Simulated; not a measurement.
Reaction: C3H5 (SMILES [C](=C)C, doublet) → C3H5 (SMILES C1[CH]C1, doublet)
Each species at its own B3LYP-D3(BJ)/def2-TZVP minimum.

Total energies in hartree. Open shells are spin-unrestricted; no spin-orbit coupling. Correlated methods leave the cores frozen. No relativity. The UHF reference of C3H5 (C=[C]C, doublet) is spin-contaminated (<S^2> up to 0.16 over the pure value in the sets run).

```csv
species,HF/cc-pVTZ,CCSD(T)/cc-pVTZ,HF/cc-pVQZ,CCSD(T)/cc-pVQZ,CCSD(T)/cc-pVDZ,CCSDT(Q)/cc-pVDZ
"1: C3H5 (SMILES C[C]=C, doublet)",-116.47640,-117.00030,-116.48391,-117.03389,-116.88025,-116.88255
"2: C3H5 (SMILES C1C[CH]1, doublet)",-116.45667,-116.98652,-116.46408,-117.02016,-116.86558,-116.86718
```

**Question.** Work out the isomerisation energy (enthalpy at 298 K, B3LYP-D3(BJ) rigid-rotor harmonic-oscillator terms) in kJ/mol: take Hartree-Fock from cc-pVQZ, extrapolate the CCSD(T) correlation energy as X^-3 (X = 3, 4), and add CCSDT(Q) - CCSD(T) in cc-pVDZ. The further terms named in the bracket sum to +0.00052 hartree. 1 hartree = 2625.5 kJ/mol.

**Answer.** 
Species 1: correlation (64·(-0.54998) - 27·(-0.52390))/37 = -0.56901; step -0.00230; E1 = -116.48391 + (-0.56901) + (-0.00230) = -117.05522
Species 2: correlation (64·(-0.55608) - 27·(-0.52985))/37 = -0.57522; step -0.00160; E2 = -116.46408 + (-0.57522) + (-0.00160) = -117.04090
-1·E1 +1·E2 +0.00052 = 0.01484 hartree = 39.0 kJ/mol.
